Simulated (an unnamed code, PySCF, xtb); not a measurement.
Dimer: HF (SMILES F) (first 2 atoms) with HF (SMILES F); geometry from B3LYP-D3(BJ)/def2-TZVP, rigid monomers moved along the line of their centres of mass till H2···F3 is 1.63 Å.
(charge 0, multiplicity 1):
| atom | x (Å) | y (Å) | z (Å) |
|---|---|---|---|
| F | -0.0844 | 0.7166 | -0.1492 |
| H | -0.0478 | 0.5509 | 0.7670 |
| F | 0.3239 | -0.0117 | 2.2459 |
| H | 0.9988 | -0.6485 | 2.2432 |

Monomers are frozen at their geometry in the pair; levels with a basis set take the counterpoise correction.

Frozen-core correlation. Rows in 6-31G* carry no dispersion term and start afresh at each structure (6-31G* with six Cartesian d functions). MP2/6-31G* freezes PySCF's default core.

Run with the unnamed code (Gaussian basis) for Hartree–Fock, density functionals and correlated methods; PySCF for 6-31G* rows; xtb for the GFN methods. Values without a source in brackets are computed.

Problem. Estimate the interaction energy that GFN1-xTB returns for this input.

Solution. -184 meV

Problem. Predict the interaction energy from MP2/6-31G*.

Solution. -155 meV

Problem. Estimate the interaction energy that MP2/aug-cc-pVDZ returns for this input.

Solution. -121 meV

The unnamed code is a first-principles code.
